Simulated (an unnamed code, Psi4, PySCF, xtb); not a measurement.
Pair of molecules: CH4O (SMILES CO) (first 6 atoms) with CH5N (SMILES CN); geometry from B3LYP-D3(BJ)/def2-TZVP, rigid monomers moved along the line of their centres of mass till H6···N8 is 2.17 Å.
(charge 0, multiplicity 1):
```json
[
 {"atom": "C", "x (Å)": "0.7367", "y (Å)": "0.2766", "z (Å)": "0.2620"},
 {"atom": "O", "x (Å)": "0.5017", "y (Å)": "-0.9136", "z (Å)": "0.9811"},
 {"atom": "H", "x (Å)": "-0.1938", "y (Å)": "0.7666", "z (Å)": "-0.0550"},
 {"atom": "H", "x (Å)": "1.3031", "y (Å)": "0.0207", "z (Å)": "-0.6346"},
 {"atom": "H", "x (Å)": "1.3266", "y (Å)": "1.0048", "z (Å)": "0.8358"},
 {"atom": "H", "x (Å)": "0.0076", "y (Å)": "-0.6872", "z (Å)": "1.7961"},
 {"atom": "C", "x (Å)": "0.4913", "y (Å)": "0.0726", "z (Å)": "4.5654"},
 {"atom": "N", "x (Å)": "-0.7211", "y (Å)": "-0.2056", "z (Å)": "3.7872"},
 {"atom": "H", "x (Å)": "0.9977", "y (Å)": "0.9381", "z (Å)": "4.1379"},
 {"atom": "H", "x (Å)": "1.1696", "y (Å)": "-0.7761", "z (Å)": "4.4801"},
 {"atom": "H", "x (Å)": "0.3100", "y (Å)": "0.2689", "z (Å)": "5.6280"},
 {"atom": "H", "x (Å)": "-1.3625", "y (Å)": "0.5779", "z (Å)": "3.8195"},
 {"atom": "H", "x (Å)": "-1.2141", "y (Å)": "-1.0089", "z (Å)": "4.1592"}
]
```

| level | interaction energy (kcal/mol) | cost |
|---|---|---|
| GFN1-xTB | -5.29 | - |
| GFN2-xTB | -4.80 | - |
| HF/STO-3G (no counterpoise) | -5.00 | - |
| HF/3-21G (no counterpoise) | -9.91 | - |
| HF/6-31G* | -5.81 | - |
| PBE-D3(BJ)/def2-TZVPPD | -7.69 | ×1 |
| r2SCAN/def2-TZVPPD | -6.86 | ×1 |
| r2SCAN-D4/def2-TZVPPD | -7.26 | ×1 |
| B3LYP/def2-TZVPPD | -5.88 | ×1 |
| B3LYP-D4/def2-TZVPPD | -7.27 | ×1 |
| PBE0-D4/def2-TZVPPD | -7.43 | ×1 |
| M06-2X/6-31G* (no counterpoise) | -8.90 | - |
| CCSD(T)/aug-cc-pVDZ | -6.50 | ×20 |
| SAPT0/jun-cc-pV(D+d)Z | -6.84 | - |

The rows run from -9.91 (HF/3-21G (no counterpoise)) to -4.80 kcal/mol (GFN2-xTB). The dispersion term adds -0.40 in r2SCAN-D4, -1.39 in B3LYP-D4.

Monomers are frozen at their geometry in the pair; levels with a basis set take the counterpoise correction. Rows marked so take none.

Cores are frozen in the correlated methods. Rows in 3-21G, 6-31G*, STO-3G carry no dispersion term and start afresh at each structure (6-31G* with six Cartesian d functions).

Codes used: the unnamed code with Gaussian orbitals; Psi4 for SAPT; PySCF for 3-21G rows, 6-31G* rows, STO-3G rows, the dispersion terms; xtb for the GFN methods.

Costs are rough ratios of core time to PBE/def2-TZVPPD (about 18 s over the structures, on one shared machine); a dash marks a level with no comparable run of its own.
